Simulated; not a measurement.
Input (B2GP-PLYP/def2-TZVPD):

Input:
```yaml
crystal:
  periodic: [false, false, false]
  atoms:
    - {symbol: S, position_ang: [-0.00038430, 0.06460608, 1.20995392]}
    - {symbol: C, position_ang: [-0.01176275, 1.24412037, -0.01506326]}
    - {symbol: C, position_ang: [0.01116422, -1.18106965, 0.00141441]}
    - {symbol: C, position_ang: [-0.00756658, 0.77512242, -1.28174505]}
    - {symbol: C, position_ang: [0.00599658, -0.65931411, -1.25883384]}
    - {symbol: H, position_ang: [0.02101523, -2.21737551, 0.29765714]}
    - {symbol: H, position_ang: [-0.01341843, 1.37646877, -2.17796095]}
    - {symbol: H, position_ang: [0.01156330, -1.26594470, -2.15359243]}
basis:
  gaussian:
    orbitals: def2-TZVPD
hamiltonian:
  xc: {name: B2GP-PLYP}
magnetization: {spin_polarized: true, initial_magnetization: 1}
correlation: {electrons: outside_noble_gas}
```

Output:

```
Functional definition: B2GP-PLYP
integrals: 0.52 GiB planned
1440 factors; integrals over basis functions are off by at most 1.0e-3 eV
mean field: 1.81 GiB planned
mean field evaluation 1: about -15007.4195 eV, gradient 3.2e1 eV
mean field evaluation 2: about -15007.5614 eV, gradient 3.2e1 eV
mean field evaluation 4: about -15012.8800 eV, gradient 3.9e0 eV
mean field evaluation 8: about -15013.0102 eV, gradient 6.2e-1 eV
mean field evaluation 16: about -15013.0295 eV, gradient 5.2e-2 eV
mean field evaluation 32: about -15013.0297 eV, gradient 2.8e-5 eV
mean field -15013.02973022 eV, -551.7186663887 hartree, gradient 9.5e-6 eV, S^2 0.801804; 2 other end points of the search recorded, 0 dependent functions left out
9 core orbitals not correlated
reference -15013.02985033 eV, -551.7186708024 hartree; 13, 12 occupied and 199, 200 virtual orbitals, 1440 factors
second order -24.19376667 eV of doubles, -0.00000000 eV of singles
Total energy: -15021.73960633 eV, -552.0387484318 hartree
```

It need not be the lowest isomer of its formula.
